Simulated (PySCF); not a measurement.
PySCF input (HF/def2-TZVPD):

```python
from pyscf import gto, scf, dft

mol = gto.M(
    atom='''
    O     0.01545466    0.72381182   -0.07020381
    O    -0.01124373   -0.72607760   -0.04190313
    H     0.80569804    0.89668240    0.46138431
    H    -0.83938551   -0.87855617    0.43547118
    ''',
    basis='def2-tzvpd',
    charge=0,
    spin=0,
    verbose=4,
)

mf = scf.RHF(mol).density_fit(auxbasis='def2-universal-jkfit')
mf.conv_tol = 1e-9
mf.max_cycle = 100
mf.max_memory = 1500
mf.kernel()
if not mf.converged:
    mf = mf.newton()
    mf.kernel(mf.make_rdm1())
mf.analyze()
```

Output:

```
PySCF version 2.14.0

[INPUT] verbose = 4
[INPUT] num. atoms = 4
[INPUT] num. electrons = 18
[INPUT] charge = 0
[INPUT] spin (= nelec alpha-beta = 2S) = 0
[INPUT] symmetry False subgroup None
[INPUT] Mole.unit = angstrom
[INPUT] Symbol           X                Y                Z      unit          X                Y                Z       unit  Magmom
[INPUT]  1 O      0.015454660000   0.723811820000  -0.070203810000 AA    0.029205074748   1.367806105523  -0.132665973801 Bohr   0.0
[INPUT]  2 O     -0.011243730000  -0.726077600000  -0.041903130000 AA   -0.021247570319  -1.372087809182  -0.079185439462 Bohr   0.0
[INPUT]  3 H      0.805698040000   0.896682400000   0.461384310000 AA    1.522548634699   1.694484156718   0.871889984071 Bohr   0.0
[INPUT]  4 H     -0.839385510000  -0.878556170000   0.435471180000 AA   -1.586208726828  -1.660230546347   0.822921265341 Bohr   0.0

nuclear repulsion = 36.8070207165941
number of shells = 38
number of NR pGTOs = 132
number of NR cGTOs = 98
basis = def2-tzvpd
ecp = {}

******** <class 'pyscf.df.df_jk.DFRHF'> ********
method = DFRHF
initial guess = minao
damping factor = 0
level_shift factor = 0
DIIS = <class 'pyscf.scf.diis.CDIIS'>
diis_start_cycle = 1
diis_space = 8
diis_damp = 0
SCF conv_tol = 1e-09
SCF conv_tol_grad = None
SCF max_cycles = 100
direct_scf = False
Set gradient conv threshold to 3.16228e-05
Initial guess from minao.
******** <class 'pyscf.df.df.DF'> ********
auxbasis = def2-universal-jkfit
init E= -150.699458330379
  HOMO = -0.365273635644726  LUMO = -0.0322105682314415  gap/eV = 9.06311
cycle= 1 E= -150.814934161638  delta_E= -0.115  |g|= 0.372  |ddm|= 1.31
  HOMO = -0.471834166719893  LUMO = 0.0702176667982584  gap/eV = 14.74998
cycle= 2 E= -150.840968294827  delta_E= -0.026  |g|= 0.0834  |ddm|= 0.25
  HOMO = -0.490183701276427  LUMO = 0.0753373536148521  gap/eV = 15.38861
cycle= 3 E= -150.842206144341  delta_E= -0.00124  |g|= 0.025  |ddm|= 0.0503
  HOMO = -0.48293289311735  LUMO = 0.0761248526075115  gap/eV = 15.21274
cycle= 4 E= -150.842362000742  delta_E= -0.000156  |g|= 0.00821  |ddm|= 0.0172
  HOMO = -0.485548673683923  LUMO = 0.0760482093450469  gap/eV = 15.28183
cycle= 5 E= -150.842384690013  delta_E= -2.27e-05  |g|= 0.00189  |ddm|= 0.00635
  HOMO = -0.48556359433456  LUMO = 0.0760335448001163  gap/eV = 15.28184
cycle= 6 E= -150.842386983585  delta_E= -2.29e-06  |g|= 0.000493  |ddm|= 0.00249
  HOMO = -0.485625149737599  LUMO = 0.0760293009075472  gap/eV = 15.28340
cycle= 7 E= -150.842387174522  delta_E= -1.91e-07  |g|= 0.000152  |ddm|= 0.000792
  HOMO = -0.485626247565671  LUMO = 0.0760280633840152  gap/eV = 15.28339
cycle= 8 E= -150.842387197344  delta_E= -2.28e-08  |g|= 6.2e-05  |ddm|= 0.00029
  HOMO = -0.485621286494453  LUMO = 0.0760284231412725  gap/eV = 15.28327
cycle= 9 E= -150.842387202188  delta_E= -4.84e-09  |g|= 1.89e-05  |ddm|= 0.000163
  HOMO = -0.485621766827893  LUMO = 0.0760282578861714  gap/eV = 15.28328
cycle= 10 E= -150.84238720262  delta_E= -4.32e-10  |g|= 6.27e-06  |ddm|= 4.83e-05
  HOMO = -0.485622027759216  LUMO = 0.0760282662181554  gap/eV = 15.28328
Extra cycle  E= -150.842387202649  delta_E= -2.89e-11  |g|= 3.6e-06  |ddm|= 7.41e-06
converged SCF energy = -150.842387202649
**** SCF Summaries ****
Total Energy =                        -150.842387202648780
Nuclear Repulsion Energy =              36.807020716594053
One-electron Energy =                 -281.306109131249627
Two-electron Energy =                   93.656701212006809
Two-electron Coulomb Energy =          110.741922812653328
DFT Exchange-Correlation Energy =      -17.085221600646520
HOMO-LUMO gap [eV] =                    15.283282957664728
**** MO energy ****
MO #1   energy= -20.6321423162244  occ= 2
MO #2   energy= -20.6318561669839  occ= 2
MO #3   energy= -1.4752691797847   occ= 2
MO #4   energy= -1.21421935280693  occ= 2
MO #5   energy= -0.712591020774655 occ= 2
MO #6   energy= -0.712116937480167 occ= 2
MO #7   energy= -0.611226475563427 occ= 2
MO #8   energy= -0.521309926987831 occ= 2
MO #9   energy= -0.485622027759216 occ= 2
MO #10  energy= 0.0760282662181554 occ= 0
MO #11  energy= 0.0765048007017056 occ= 0
MO #12  energy= 0.103509983671208  occ= 0
MO #13  energy= 0.122916665686326  occ= 0
MO #14  energy= 0.157459510507905  occ= 0
MO #15  energy= 0.161417759029534  occ= 0
MO #16  energy= 0.16301155615333   occ= 0
MO #17  energy= 0.212179575266856  occ= 0
MO #18  energy= 0.236686309762747  occ= 0
MO #19  energy= 0.250601254676599  occ= 0
MO #20  energy= 0.317429041486483  occ= 0
MO #21  energy= 0.32239031036423   occ= 0
MO #22  energy= 0.333162839787719  occ= 0
MO #23  energy= 0.354305777598466  occ= 0
MO #24  energy= 0.35655569219352   occ= 0
MO #25  energy= 0.360597646714019  occ= 0
MO #26  energy= 0.394529608479241  occ= 0
MO #27  energy= 0.525818657875921  occ= 0
MO #28  energy= 0.532747165286113  occ= 0
MO #29  energy= 0.541913810001108  occ= 0
MO #30  energy= 0.572520779812098  occ= 0
MO #31  energy= 0.602514079204271  occ= 0
MO #32  energy= 0.606765938243406  occ= 0
MO #33  energy= 0.650771008060854  occ= 0
MO #34  energy= 0.668536264441544  occ= 0
MO #35  energy= 0.701309607986174  occ= 0
MO #36  energy= 0.720653331871745  occ= 0
MO #37  energy= 0.827373243427481  occ= 0
MO #38  energy= 0.884603059196744  occ= 0
MO #39  energy= 0.89929001384833   occ= 0
MO #40  energy= 0.958842888058966  occ= 0
MO #41  energy= 0.997114334883789  occ= 0
MO #42  energy= 1.00265261504382   occ= 0
MO #43  energy= 1.05828179673429   occ= 0
MO #44  energy= 1.09851882123012   occ= 0
MO #45  energy= 1.12820252571694   occ= 0
MO #46  energy= 1.364062366708     occ= 0
MO #47  energy= 1.70769019597702   occ= 0
MO #48  energy= 1.7428117113747    occ= 0
MO #49  energy= 1.79387719708759   occ= 0
MO #50  energy= 1.82500602464106   occ= 0
MO #51  energy= 1.96693931164653   occ= 0
MO #52  energy= 2.00323348207278   occ= 0
MO #53  energy= 2.07463615456934   occ= 0
MO #54  energy= 2.13257332660656   occ= 0
MO #55  energy= 2.1860487372148    occ= 0
MO #56  energy= 2.36127312650287   occ= 0
MO #57  energy= 2.44864707063628   occ= 0
MO #58  energy= 2.55044247121366   occ= 0
MO #59  energy= 2.63476309252503   occ= 0
MO #60  energy= 2.67958888222115   occ= 0
MO #61  energy= 2.79260506831082   occ= 0
MO #62  energy= 2.81889672087688   occ= 0
MO #63  energy= 3.05318027127053   occ= 0
MO #64  energy= 3.18270099045081   occ= 0
MO #65  energy= 3.19518601847831   occ= 0
MO #66  energy= 3.25953219566661   occ= 0
MO #67  energy= 3.28746314557916   occ= 0
MO #68  energy= 3.49179582848829   occ= 0
MO #69  energy= 3.51977724873708   occ= 0
MO #70  energy= 4.20326889740419   occ= 0
MO #71  energy= 4.24141133449372   occ= 0
MO #72  energy= 4.55193750563066   occ= 0
MO #73  energy= 5.21200380033692   occ= 0
MO #74  energy= 5.28414003015538   occ= 0
MO #75  energy= 5.32672832935437   occ= 0
MO #76  energy= 5.38844280275472   occ= 0
MO #77  energy= 5.51610522223831   occ= 0
MO #78  energy= 5.79504070678337   occ= 0
MO #79  energy= 5.87224677385119   occ= 0
MO #80  energy= 5.88232040346639   occ= 0
MO #81  energy= 5.9230402016995    occ= 0
MO #82  energy= 6.26867006507719   occ= 0
MO #83  energy= 6.29583332848966   occ= 0
MO #84  energy= 6.59414244227009   occ= 0
MO #85  energy= 6.68803983493804   occ= 0
MO #86  energy= 6.89433242280881   occ= 0
MO #87  energy= 6.93454010866413   occ= 0
MO #88  energy= 6.95493670289796   occ= 0
MO #89  energy= 6.98985889493336   occ= 0
MO #90  energy= 7.01785200877677   occ= 0
MO #91  energy= 7.23852865458103   occ= 0
MO #92  energy= 7.32726789696905   occ= 0
MO #93  energy= 7.51043010920566   occ= 0
MO #94  energy= 7.5680998852233    occ= 0
MO #95  energy= 7.76657523931264   occ= 0
MO #96  energy= 8.52837816061756   occ= 0
MO #97  energy= 45.0844699588212   occ= 0
MO #98  energy= 45.6811213582398   occ= 0
 ** Mulliken pop on meta-lowdin orthogonal AOs  **
 ** Mulliken pop  **
pop of  0 O 1s            1.99999
pop of  0 O 2s            1.71448
pop of  0 O 3s            0.00460
pop of  0 O 4s            0.00123
pop of  0 O 5s            0.00035
pop of  0 O 6s            0.00023
pop of  0 O 2px           1.68914
pop of  0 O 2py           1.07141
pop of  0 O 2pz           1.85175
pop of  0 O 3px           0.00383
pop of  0 O 3py           0.00192
pop of  0 O 3pz           0.00245
pop of  0 O 4px           0.00162
pop of  0 O 4py           0.00043
pop of  0 O 4pz           0.00124
pop of  0 O 5px           0.00017
pop of  0 O 5py           0.00064
pop of  0 O 5pz           0.00020
pop of  0 O 3dxy          0.00082
pop of  0 O 3dyz          0.00138
pop of  0 O 3dz^2         0.00228
pop of  0 O 3dxz          0.00503
pop of  0 O 3dx2-y2       0.00423
pop of  0 O 4dxy          0.00016
pop of  0 O 4dyz          0.00033
pop of  0 O 4dz^2         0.00033
pop of  0 O 4dxz          0.00032
pop of  0 O 4dx2-y2       0.00013
pop of  0 O 5dxy          0.00027
pop of  0 O 5dyz          0.00032
pop of  0 O 5dz^2         0.00006
pop of  0 O 5dxz          0.00019
pop of  0 O 5dx2-y2       0.00015
pop of  0 O 4f-3          0.00019
pop of  0 O 4f-2          0.00007
pop of  0 O 4f-1          0.00011
pop of  0 O 4f+0          0.00018
pop of  0 O 4f+1          0.00012
pop of  0 O 4f+2          0.00024
pop of  0 O 4f+3          0.00007
pop of  1 O 1s            1.99999
pop of  1 O 2s            1.71448
pop of  1 O 3s            0.00460
pop of  1 O 4s            0.00123
pop of  1 O 5s            0.00035
pop of  1 O 6s            0.00023
pop of  1 O 2px           1.65951
pop of  1 O 2py           1.07683
pop of  1 O 2pz           1.87596
pop of  1 O 3px           0.00378
pop of  1 O 3py           0.00189
pop of  1 O 3pz           0.00252
pop of  1 O 4px           0.00166
pop of  1 O 4py           0.00044
pop of  1 O 4pz           0.00120
pop of  1 O 5px           0.00016
pop of  1 O 5py           0.00064
pop of  1 O 5pz           0.00020
pop of  1 O 3dxy          0.00089
pop of  1 O 3dyz          0.00119
pop of  1 O 3dz^2         0.00236
pop of  1 O 3dxz          0.00461
pop of  1 O 3dx2-y2       0.00469
pop of  1 O 4dxy          0.00016
pop of  1 O 4dyz          0.00032
pop of  1 O 4dz^2         0.00035
pop of  1 O 4dxz          0.00032
pop of  1 O 4dx2-y2       0.00013
pop of  1 O 5dxy          0.00026
pop of  1 O 5dyz          0.00033
pop of  1 O 5dz^2         0.00007
pop of  1 O 5dxz          0.00017
pop of  1 O 5dx2-y2       0.00016
pop of  1 O 4f-3          0.00018
pop of  1 O 4f-2          0.00005
pop of  1 O 4f-1          0.00011
pop of  1 O 4f+0          0.00019
pop of  1 O 4f+1          0.00010
pop of  1 O 4f+2          0.00026
pop of  1 O 4f+3          0.00009
pop of  2 H 1s            0.61380
pop of  2 H 2s            0.01127
pop of  2 H 3s            0.00615
pop of  2 H 2px           0.00195
pop of  2 H 2py           0.00047
pop of  2 H 2pz           0.00185
pop of  2 H 3px           0.00063
pop of  2 H 3py           0.00075
pop of  2 H 3pz           0.00048
pop of  3 H 1s            0.61380
pop of  3 H 2s            0.01127
pop of  3 H 3s            0.00615
pop of  3 H 2px           0.00186
pop of  3 H 2py           0.00046
pop of  3 H 2pz           0.00195
pop of  3 H 3px           0.00060
pop of  3 H 3py           0.00074
pop of  3 H 3pz           0.00052
 ** Mulliken atomic charges  **
charge of    0O =     -0.36265
charge of    1O =     -0.36265
charge of    2H =      0.36265
charge of    3H =      0.36265
Dipole moment(X, Y, Z, Debye): -0.06741,  0.03627,  1.79463
```
